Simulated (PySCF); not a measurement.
Structure problem from calculated spectra and properties.

Elements present: C, H and S. Monoisotopic mass: 88.0347 u.

- Dipole: 2.24 D [wB97X-D/def2-SVPD]
- 13C NMR: chemical shifts (computed TMS as zero) by class: 36.8 (2 C), 34.3 (2 C) ppm [GIAO PBE0/pcSseg-1]
- UV, first state: lowest singlet excitation: 5.25 eV (236 nm, f = 0.000) [TDDFT wB97X-D/def2-SVPD]
- Polarisability: 65.3 au [wB97X-D/def2-SVPD]
- 1H NMR: chemical shifts (computed TMS as zero) by class: 2.85 (4 H), 1.77 (4 H) ppm [GIAO PBE0/pcSseg-1]
- Triplet: lowest triplet excitation (Tamm–Dancoff): 4.85 eV [TDA wB97X-D/def2-SVPD]
- Rotational structure: rotational constants A, B, C: 6.090, 4.394, 2.824 GHz [GFN2-xTB]
- NMR, other nuclei: isotropic shieldings of nuclei other than C and H, by class: 526 (1 S) ppm [GIAO PBE0/pcSseg-1]

Electronic properties: PySCF, gas phase, density fitting. Levels stand in brackets. One conformer (not necessarily the lowest) at the GFN2-xTB geometry, without solvent, vibrations or thermal averaging. NMR classes are plain means over equivalent atoms (diastereotopic ones count apart unless rotation or inversion swaps them), as if these changed places fast.

Q: Which formula fits the mass and the elements?

A: C4H8S (calculated 88.0347). No other formula that holds each of these elements comes within 0.0003 u with a fitting electron parity and a possible valence count.

Q: Propose a structure and show how it fits.

A: Numbering: `[CH2:1]1[CH2:2][CH2:3][S:4][CH2:5]1`. Its formula, C4H8S, gives 1 degree of unsaturation: 1 ring and 0 π bonds in the structure found. 4 carbons fall into 2 classes; from least to most shielded: ring sp3 carbon bound to sulfur [C3/C5] (36.8 ppm, 2 C), ring CH2 carbon [C1/C2] (34.3 ppm, 2 C). Hydrogen classes from least to most shielded: 4 H on 2 like atoms (sp3 carbon bound to sulfur), C3/C5 (2.85 ppm), 4 H on 2 ring CH2 carbons, C1/C2 (1.77 ppm, a mean of values up to 0.6 ppm apart in this geometry). The other shieldings belong to: 526 ppm, sulfide sulfur [S4]. The optimised geometry has point group C2 and is an asymmetric top. Structure: tetrahydrothiophene, `C1CCSC1`. Computed isomers that give other values at the same levels: `C=CSCC` (13C chemical shifts (computed TMS as zero) by class: 141.3 (1 C), 108.3 (1 C), 29.6 (1 C), 14.9 (1 C) ppm); `CC1(C)CS1` (rotational constant A: 5.573 GHz; this holds for the one conformer computed); `C[C@@H]1S[C@H]1C` (rotational constant A: 5.513 GHz; this holds for the one conformer computed). The assignments are read from this structure; whether some other isomer fits the data as well wasn't checked.

Time and hardware: 5 timed runs behind this (inputs of 13 atoms) took 9.5 to 21 s of wall time each (median 14 s), on one thread of Arm Neoverse V2 (where recorded). For example: PBE0/pcSseg-1 NMR shielding (2 runs), 9.5 to 11 s each; TDDFT PBE0/def2-SVPD, 14 s; TDDFT wB97X-D/def2-SVPD, 21 s. Each time covers all that its run computed. Some hosts were shared, so the times are rough.
